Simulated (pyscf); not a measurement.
Single points on ωB97X-D3(BJ)/def2-SVP structures (PySCF, gas phase).

Q: For H₂N–W(F)(F)(F)(F)–F + hydrogen (H₂) -> F–WH(F)(F)(F)–F + ammonia (NH₃), a four-centre exchange (singlet surface; N–W, H–H broken, H–W, H–N formed), PBE/def2-TZVP gives ΔE‡ = 34.0 kcal/mol and ΔE = +24.7 kcal/mol (zero: the separated reactants). In which direction and how far do PBE0-D3(BJ)/def2-TZVP, M06-2X/def2-TZVP, ωB97M-D3(BJ)/def2-TZVP move these?

A: PBE0-D3(BJ): ΔE‡ = 34.1 kcal/mol, ΔE = +24.6 kcal/mol; M06-2X: ΔE‡ = 39.2 kcal/mol, ΔE = +26.6 kcal/mol; ωB97M-D3(BJ): ΔE‡ = 38.1 kcal/mol, ΔE = +23.7 kcal/mol. PBE's barrier matches one of them and lies within 5.2 kcal/mol of the others. Its reaction energy lies among theirs. On the product side the descent ends in an adduct with a N–W contact, 29.9 kcal/mol under the separated species and 42.4 kcal/mol under the saddle at ωB97X-D3(BJ)/def2-TZVP. What is counted as broken (N–W) persists as a longer contact in the product adduct; parting that adduct is a step of its own. At the saddle there is also a short H–W contact that neither side keeps. One saddle was located; it need not be the lowest between these sides. Elements past Kr carry the def2 core potentials, without spin-orbit coupling.
